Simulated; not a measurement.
Species: C2H4O, charge 0, singlet. C2H4O (SMILES C1CO1).
B3LYP-D3(BJ)/def2-TZVP minimum from the program:
```
C
H 1 1.0856
H 1 1.0856 2 115.55
O 1 1.4278 2 115.22 3 -138.36
C 4 1.4278 1 61.63 2 -110.75
H 5 1.0856 4 115.22 1 -110.75
H 5 1.0856 6 115.55 4 138.36
```

Total energies in hartree. Open shells are spin-unrestricted; no spin-orbit coupling. Correlated methods leave the cores frozen. No relativity. For partners of very few electrons the exact lower level stands in for a higher one.

| species | HF/cc-pVTZ | CCSD(T)/cc-pVTZ | HF/cc-pVQZ | CCSD(T)/cc-pVQZ | CCSD(T)/cc-pVDZ | CCSDT(Q)/cc-pVDZ |
|---|---|---|---|---|---|---|
| 1: C2H4O (SMILES C1CO1) | -152.92582 | -153.54365 | -152.93709 | -153.59103 | -153.38090 | -153.38268 |
| 2: C (triplet) | -37.69157 | -37.78076 | -37.69331 | -37.78654 | -37.76038 | -37.76071 |
| 3: O (triplet) | -74.81176 | -74.97396 | -74.81729 | -74.99357 | -74.90995 | -74.91013 |
| 4: H (doublet) | -0.49981 | -0.49981 | -0.49995 | -0.49995 | -0.49928 | -0.49928 |

Work out the enthalpy of formation at 298 K (by atomisation, with harmonic B3LYP-D3(BJ) thermal terms and the atoms' measured values of the G2/97 table; no spin-orbit terms) in kJ/mol: take Hartree-Fock from cc-pVQZ, extrapolate the CCSD(T) correlation energy as X^-3 (X = 3, 4), and add CCSDT(Q) - CCSD(T) in cc-pVDZ. The further terms named in the bracket sum to +1.01736 hartree. 1 hartree = 2625.5 kJ/mol.


Species 1: correlation (64·(-0.65394) - 27·(-0.61783))/37 = -0.68029; step -0.00178; E1 = -152.93709 + (-0.68029) + (-0.00178) = -153.61916
Species 2: correlation (64·(-0.09323) - 27·(-0.08919))/37 = -0.09618; step -0.00033; E2 = -37.69331 + (-0.09618) + (-0.00033) = -37.78982
Species 3: correlation (64·(-0.17628) - 27·(-0.16220))/37 = -0.18655; step -0.00018; E3 = -74.81729 + (-0.18655) + (-0.00018) = -75.00402
Species 4: correlation (64·(0.00000) - 27·(0.00000))/37 = 0.00000; step +0.00000; E4 = -0.49995 + (0.00000) + (+0.00000) = -0.49995
+1·E1 -2·E2 -1·E3 -4·E4 +1.01736 = -0.01834 hartree = -48.2 kJ/mol. Measured: -12.6 kcal/mol, -52.7 kJ/mol (Active Thermochemical Tables 1.112 (ions: stationary electron), as tabulated in the package chemicals); atomic spin-orbit terms, which the calculations lack, would raise the computed values. The composite differs from it by +4.5 kJ/mol; core, relativistic and spin-orbit terms are not in it.
